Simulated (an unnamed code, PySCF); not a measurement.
Species: sum formula SiN$_{2}$H$_{4}$Cl$_{2}$ (charge 0, singlet). 
Structure (B3LYP-D3(BJ)/def2-TZVP (unnamed code) minimum search):
SMILES: N[Si](Cl)(Cl)N
```xyz
9

Si     0.0035    -0.3639     0.0078
Cl    -0.0753     0.8478    -1.6658
Cl     0.0581     0.9201     1.6277
N      1.3836    -1.3291     0.1763
N     -1.3574    -1.3621    -0.1183
H      1.5772    -2.0583    -0.4921
H      2.2193    -0.9647     0.6039
H     -2.1998    -1.0328    -0.5608
H     -1.5371    -2.0655     0.5810
```


Property: enthalpy of formation at 298 K (from the atomisation energy, B3LYP-D3(BJ)/def2-TZVP harmonic zero-point and thermal terms from the unnamed code, and the atoms' enthalpies of formation in the G2/97 table, which holds older values for B and Si; no spin-orbit terms, and no core term in the frozen-core levels), in eV. Valence correlation only, unless marked. Open shells are spin-unrestricted. Spin-orbit coupling is left out. Non-relativistic. The coupled-cluster limit lacks core correlation, which all-electron functionals hold. CBS(X,Y): correlation extrapolated as X^-3; Hartree-Fock from the larger set. [CCSD(T)-MP2]/basis is that difference in the basis named.

| level | program | enthalpy of formation at 298 K (eV) |
|---|---|---|
| r2SCAN-D4/def2-TZVPD | unnamed code + dftd4 | -5.52 |
| PBE0/def2-TZVPD | unnamed code | -5.30 |
| TPSSh-D4/def2-TZVPD | PySCF + dftd4 | -5.54 |
| CAM-B3LYP-D3(BJ)/def2-TZVPD | unnamed code + dftd3 | -5.64 |

**Question.** Predict the RI-MP2/CBS(aug-cc-pV(T+d)Z,aug-cc-pV(Q+d)Z)+[CCSD(T)-MP2]/aug-cc-pV(T+d)Z result (unnamed code).

**Answer.** -5.76 eV
